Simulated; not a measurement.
Input file:

```yaml
crystal:
  periodic: [false, false, false]
  atoms:
    - {symbol: Ge, position_ang: [0.033734, -0.025151, -0.258713]}
    - {symbol: N, position_ang: [-0.016266, -0.025151, -0.258713]}
    - {symbol: N, position_ang: [0.031698, 0.034159, -1.423627]}
basis:
  gaussian: {orbitals: 6-31G}
magnetization: {spin_polarized: false}
correlation: {method: ccsdt_q_b, electrons: outside_noble_gas}
output: {forces: true}
```

```sh
$ dft run in.yaml --threads 1 --pin off --events-out ev --progress --plain --max-ram 2393MiB
```

(1) One thing in this input was set wrong on purpose, beside settings that are merely unusual. What is the gravest fault, and what does the program do?

Answers

(1) Atoms on top of each other. How the run ends: converged.
```
800 factors; integrals over basis functions are off by at most 4.1e-8 eV
mean field evaluation 1: about -15298.8933 eV, gradient 1.5e2 eV
mean field evaluation 2: about -15303.3219 eV, gradient 1.5e2 eV
mean field evaluation 4: about -15314.8826 eV, gradient 1.7e1 eV
mean field evaluation 8: about -15315.3363 eV, gradient 1.0e-1 eV
mean field evaluation 16: about -15315.3363 eV, gradient 1.0e-1 eV
a density is far from that of the atoms, so the factors are made again for it
898 factors; integrals over basis functions are off by at most 3.2e-8 eV
mean field evaluation 32: about -15303.3244 eV, gradient 1.5e2 eV
mean field -15315.33641541 eV, -562.8282321583 hartree, gradient 9.7e-6 eV, S^2 0.000000; 1 other end points of the search recorded, 0 dependent functions left out
16 core orbitals not correlated: weight in the atoms' cores, before any rotation towards them, 0.335 or more for the frozen orbitals, at most 0.118 for the correlated occupied ones
reference -15315.33641541 eV, -562.8282321583 hartree; 7, 7 occupied and 24, 24 virtual orbitals, 898 factors
second order -4.09112357 eV of doubles, -0.00000000 eV of singles
cycle   1  -4.17406746 eV  change   -8.3e-2 eV  update   4.1e-2
cycle   2  -4.27973272 eV  change   -1.1e-1 eV  update   1.2e-2
cycle   3  -4.31209266 eV  change   -3.2e-2 eV  update   6.8e-3
cycle   4  -4.30669641 eV  change    5.4e-3 eV  update   1.8e-3
cycle   5  -4.30440999 eV  change    2.3e-3 eV  update   8.3e-4
cycle   6  -4.30483353 eV  change   -4.2e-4 eV  update   1.9e-4
cycle   7  -4.30491075 eV  change   -7.7e-5 eV  update   6.3e-5
cycle   8  -4.30489252 eV  change    1.8e-5 eV  update   2.0e-5
cycle   9  -4.30489045 eV  change    2.1e-6 eV  update   4.4e-6
cycle  10  -4.30489158 eV  change   -1.1e-6 eV  update   1.1e-6
perturbative correction -0.00286786 eV, -0.0001053919 hartree
the calculation of the forces begins
Total energy: -15319.64417485 eV, -562.9865393979 hartree
Atom 0 at     0.033734    -0.025151    -0.258713 Å, force 1174869.137863    11.610789  -228.048745 eV/Å
Atom 1 at    -0.016266    -0.025151    -0.258713 Å, force -1174882.305830   -15.790021   310.133470 eV/Å
Atom 2 at     0.031698     0.034159    -1.423627 Å, force    13.167968     4.179231   -82.084724 eV/Å
Dipole moment:    -0.232233    -0.065701     1.290431 e Å
```

The calculation behind this (3 atoms in its input) took 54 s of wall time on one thread of Arm Neoverse V2. The host was shared with other jobs. The program was a development build.
